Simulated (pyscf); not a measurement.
# Four-centre exchange: hydrogen fluoride (HF) + hydrogen fluoride (HF) → hydrogen fluoride (HF) + hydrogen fluoride (HF)

Gas phase, singlet surface, charge 0. Bonds broken: H1–F2, H3–F4. Bonds formed: H1–F4, F2–H3. Optimised with ωB97X-D3(BJ)/def2-SVP in PySCF. MP2 and CC: frozen core, UHF for open shells. ΔMP2 is the change of the MP2 total energy from the triple- to the quadruple-zeta basis.

Transition state (Å):

```xyz
4

H     -0.9405     0.1034     0.0456
F     -0.8049    -0.6295     0.9661
H     -1.4136    -0.9624     0.0059
F     -1.5492    -0.2295    -0.9146
```

One imaginary mode, 2217i cm⁻¹; descent along it reached the two sides named, in the forms told below.

```csv
bond,change,reactant side (Å),saddle,product side
H1–F2,breaks,0.929,1.184,2.023
H3–F4,breaks,0.929,1.184,2.023
H1–F4,forms,2.023,1.185,0.929
F2–H3,forms,2.023,1.185,0.930
```

Electronic energies relative to the separated reactants (kJ/mol):

| level | barrier | reaction energy | reverse barrier |
|---|---|---|---|
| ωB97X-D3(BJ)/def2-TZVP | 140.4 | 0.0 | 140.4 |
| PBE/def2-TZVP | 102.5 | 0.0 | 102.5 |
| r²SCAN/def2-TZVP | 118.6 | 0.0 | 118.6 |
| B3LYP-D3(BJ)/def2-TZVP | 132.8 | 0.0 | 132.8 |
| PBE0-D3(BJ)/def2-TZVP | 128.6 | 0.0 | 128.6 |
| M06-2X/def2-TZVP | 138.3 | 0.0 | 138.3 |
| ωB97M-D3(BJ)/def2-TZVP | 137.2 | 0.0 | 137.2 |
| HF/def2-TZVP | 223.9 | 0.0 | 223.9 |
| MP2/def2-QZVPP | 150.2 | 0.0 | 150.2 |
| CCSD/def2-TZVPP | 167.1 | 0.0 | 167.1 |
| CCSD(T)/def2-TZVPP | 154.1 | 0.0 | 154.1 |
| CCSD(T)/def2-TZVPP + ΔMP2(QZVPP) | 157.7 | 0.0 | 157.7 |

With CCSD(T)/def2-TZVPP + ΔMP2(QZVPP) energies and thermal terms (ideal gas, 1 atm, RRHO with modes under 100 cm⁻¹ raised to 100, one conformer, R ln 2 for rigid chiral ones), in kJ/mol:

```json
[
 {"T (K)": "298", "ΔH‡": "149.5", "ΔG‡": "186.8", "ΔH": "0.0", "ΔG": "0.0"},
 {"T (K)": "600", "ΔH‡": "144.9", "ΔG‡": "226.6", "ΔH": "0.0", "ΔG": "0.0"},
 {"T (K)": "900", "ΔH‡": "143.4", "ΔG‡": "267.9", "ΔH": "0.0", "ΔG": "0.0"},
 {"T (K)": "1200", "ΔH‡": "143.7", "ΔG‡": "309.4", "ΔH": "0.0", "ΔG": "0.0"}
]
```

On the reactant side the descent ends in a complex, 16.8 kJ/mol under the separated species and 157.2 kJ/mol under the saddle at ωB97X-D3(BJ)/def2-TZVP. On the product side the descent ends in a complex, 16.8 kJ/mol under the separated species and 157.2 kJ/mol under the saddle at ωB97X-D3(BJ)/def2-TZVP. Both complexes are the symmetric ring with two equal H···F contacts, whose symmetry the descent keeps. The known minimum of the HF dimer is open, with one hydrogen bond, so these depths are not those of the relaxed dimer. This is the saddle that the search found; another between the same sides may lie lower. The CCSD(T) − MP2 part came from the unnamed code, without density fitting, on the same reference.
